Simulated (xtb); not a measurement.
**C3H5O2 (SMILES [CH2]CC(=O)O): GFN2-xTB**

What is the vertical doublet–quartet gap of C3H5O2 at GFN2-xTB? 

Program for the calculation: xtb 6.7.1.

11 further runs of the same task are left out: 11 set aside as unsound or not needed.

### Step 1. The molecule

C3H5O2 has 10 atoms, charge 0, and is taken as a doublet. SMILES: `[CH2]CC(=O)O`. Geometry: relaxed at GFN2-xTB. This is one conformer, not always the lowest.

Bond lengths: C1–C2 1.469 Å, C2–C3 1.525 Å, C3–O4 1.201 Å, C3–O5 1.339 Å, C1–H6 1.073 Å, C1–H7 1.073 Å, C2–H8 1.089 Å, C2–H9 1.089 Å, O5–H10 0.970 Å. Some angles: C1–C2–C3 101.2°, C2–C3–O4 125.3°, C2–C3–O5 111.3°, O4–C3–O5 123.3°, C1–C2–H8 112.6°, C1–C2–H9 112.6°, C3–C2–H8 109.0°, C3–C2–H9 109.0°, C2–C1–H6 119.8°, C2–C1–H7 119.9°.

### Step 2. Energy and forces at GFN2-xTB

Contents of in.coord:

```
$coord angs
    -1.3734000     0.3081700    -0.0575200  C
    -0.3102600    -0.2999300     0.7544700  C
     0.8346300    -0.3609900    -0.2517900  C
     1.0479000    -1.2719100    -1.0052900  O
     1.5387500     0.7784100    -0.2568700  O
    -1.3980000     1.3717700    -0.1944600  H
    -1.9777400    -0.3069000    -0.6953400  H
    -0.5553900    -1.3113200     1.0739900  H
    -0.0128300     0.3285400     1.5929400  H
     2.2063400     0.7641600    -0.9601300  H
$end
```

Started as:

```
$ xtb in.coord --grad -c 0 --uhf 1 > in.out 2> xtb.err
```

What it wrote, cut to the lines that bear on the results:

```text
* xtb version 6.7.1
[...]
          :  # basis functions                  25          :
[...]
          :  # electrons                        29          :
[...]
          :  Hamiltonian                  GFN2-xTB          :
[...]
          :  net charge                          0          :
          :  unpaired electrons                  1          :
[...]
   *** convergence criteria satisfied after 11 iterations ***
[...]
         ::                     SUMMARY                     ::
         :::::::::::::::::::::::::::::::::::::::::::::::::::::
         :: total energy             -17.025077455011 Eh    ::
         :: gradient norm              0.000831920466 Eh/a0 ::
         :: HOMO-LUMO gap              2.761705270197 eV    ::
         ::.................................................::
         :: SCC energy               -17.198336287219 Eh    ::
         :: -> isotropic ES            0.048669209134 Eh    ::
         :: -> anisotropic ES          0.001008987526 Eh    ::
         :: -> anisotropic XC          0.002978230020 Eh    ::
         :: -> dispersion             -0.004618727031 Eh    ::
         :: repulsion energy           0.173258832208 Eh    ::
         :: add. restraining           0.000000000000 Eh    ::
         :: total charge              -0.000000000000 e     ::
         :::::::::::::::::::::::::::::::::::::::::::::::::::::
[...]
        15        1.0000           -0.3315061              -9.0207 (HOMO)
        16                         -0.2300153              -6.2590 (LUMO)
[...]
     #   Z          covCN         q      C6AA      α(0)
     1   6 C        2.877    -0.097    30.441     9.045
     2   6 C        3.804    -0.074    21.909     6.664
     3   6 C        2.731     0.364    20.833     7.473
     4   8 O        0.856    -0.405    21.780     6.257
     5   8 O        1.659    -0.376    20.388     6.095
     6   1 H        0.926     0.053     2.287     2.365
     7   1 H        0.926     0.055     2.263     2.352
     8   1 H        0.925     0.076     2.024     2.225
     9   1 H        0.925     0.076     2.017     2.221
    10   1 H        0.804     0.329     0.640     1.256
[...]
     #   Z sym  total        # sym  WBO       # sym  WBO       # sym  WBO
 ---------------------------------------------------------------------------
     1   6 C    3.328 --     2 C    1.088     6 H    0.984     7 H    0.984
                             3 C    0.136
     2   6 C    3.990 --     1 C    1.088     8 H    0.961     9 H    0.959
                             3 C    0.900
     3   6 C    3.911 --     4 O    1.746     5 O    1.123     2 C    0.900
                             1 C    0.136
     4   8 O    2.064 --     3 C    1.746     5 O    0.162
     5   8 O    2.192 --     3 C    1.123    10 H    0.866     4 O    0.162
     6   1 H    0.997 --     1 C    0.984
     7   1 H    0.997 --     1 C    0.984
     8   1 H    0.994 --     2 C    0.961
     9   1 H    0.994 --     2 C    0.959
    10   1 H    0.892 --     5 O    0.866
[...]
molecular dipole:
                 x           y           z       tot (Debye)
 q only:       -0.078       0.597       0.379
   full:        0.053       0.674       0.277       1.857
molecular quadrupole (traceless):
[...]
          | TOTAL ENERGY              -17.025077455011 Eh   |
          | GRADIENT NORM               0.000831920466 Eh/α |
          | HOMO-LUMO GAP               2.761705270197 eV   |
           -------------------------------------------------
[...]
```

Standard error:

```text
normal termination of xtb
```

Wall time 0.051 s (1 thread of Intel Xeon Platinum 8488C (Sapphire Rapids), shared host).

### Step 3. The quartet

Contents of .CHRG:

```
0
```

Contents of .UHF:

```
3
```

Contents of mol.coord:

```
$coord
     -2.595349859561      0.582356899826     -0.108697046688  c
     -0.586306427426     -0.566785556559      1.425741669246  c
      1.577222115396     -0.682172233729     -0.475814140920  c
      1.980244005995     -2.403561555173     -1.899722775825  o
      2.907816074268      1.470981712670     -0.485413949633  o
     -2.641837122227      2.592269605978     -0.367476142195  h
     -3.737386945717     -0.579956947648     -1.314002163497  h
     -1.049534992356     -2.478035661744      2.029546960587  h
     -0.024245186179      0.620850620985      3.010220332961  h
      4.169378337807      1.444053115394     -1.814382744037  h
$end
```

Started as:

```
$ xtb --grad --json --gfn 2 -- mol.coord > xtb.out 2> xtb.err
```

What it wrote, cut to the lines that bear on the results:

```text
* xtb version 6.7.1
[...]
          :  # basis functions                  25          :
[...]
          :  # electrons                        29          :
[...]
          :  Hamiltonian                  GFN2-xTB          :
[...]
          :  net charge                          0          :
          :  unpaired electrons                  3          :
[...]
   *** convergence criteria satisfied after 10 iterations ***
[...]
         ::                     SUMMARY                     ::
         :::::::::::::::::::::::::::::::::::::::::::::::::::::
         :: total energy             -16.800795576914 Eh    ::
         :: gradient norm              0.210729645402 Eh/a0 ::
         :: HOMO-LUMO gap              7.138188437371 eV    ::
         ::.................................................::
         :: SCC energy               -16.974054409117 Eh    ::
         :: -> isotropic ES            0.033678695975 Eh    ::
         :: -> anisotropic ES         -0.000834923507 Eh    ::
         :: -> anisotropic XC          0.001337769060 Eh    ::
         :: -> dispersion             -0.004594224112 Eh    ::
         :: repulsion energy           0.173258832204 Eh    ::
         :: add. restraining           0.000000000000 Eh    ::
         :: total charge               0.000000000000 e     ::
         :::::::::::::::::::::::::::::::::::::::::::::::::::::
[...]
        16        1.0000           -0.2004129              -5.4535 (HOMO)
        17                          0.0619107               1.6847 (LUMO)
[...]
     #   Z          covCN         q      C6AA      α(0)
     1   6 c        2.877    -0.104    30.612     9.070
     2   6 c        3.804    -0.020    20.938     6.514
     3   6 c        2.731     0.210    23.555     7.946
     4   8 o        0.856    -0.297    19.722     5.954
     5   8 o        1.659    -0.386    20.583     6.125
     6   1 h        0.926     0.064     2.152     2.294
     7   1 h        0.926     0.058     2.227     2.334
     8   1 h        0.925     0.071     2.073     2.251
     9   1 h        0.925     0.087     1.909     2.161
    10   1 h        0.804     0.318     0.670     1.286
[...]
          | TOTAL ENERGY              -16.800795576914 Eh   |
          | GRADIENT NORM               0.210729645402 Eh/α |
          | HOMO-LUMO GAP               7.138188437371 eV   |
           -------------------------------------------------
[...]
```

Standard error:

```text
normal termination of xtb
```

Wall time 0.047 s (1 thread of Intel Xeon Platinum 8488C (Sapphire Rapids), shared host).

### Step 4. Summary of results

Level: GFN2-xTB.

| quantity | value |
| --- | --- |
| doublet: total energy | -17.02508 Eh |
| doublet: dipole moment | 1.86 D |
| doublet: HOMO energy (partly filled) | -9.02 eV |
| doublet: LUMO energy | -6.26 eV |
| doublet: dispersion energy | -12.13 kJ/mol |
| doublet: largest force on an atom | 0.024 eV/Å |
| doublet: mean polarisability (D4 model) | 46.0 bohr³ |
| quartet: total energy | -16.80080 Eh |
| quartet: dipole moment | 1.32 D |
| quartet: HOMO energy (partly filled) | -5.45 eV |
| quartet: LUMO energy | 1.68 eV |
| quartet: dispersion energy | -12.06 kJ/mol |
| quartet: largest force on an atom | 8.124 eV/Å |
| quartet: mean polarisability (D4 model) | 45.9 bohr³ |
| vertical energy of the quartet above the doublet | 6.103 eV |

In words: The method runs without spin polarisation, so open shells lack the exchange term that lowers high spin: such gaps come out too high and can have the wrong sign. At this shape the quartet lies 6.10 eV (589 kJ/mol) above the doublet.
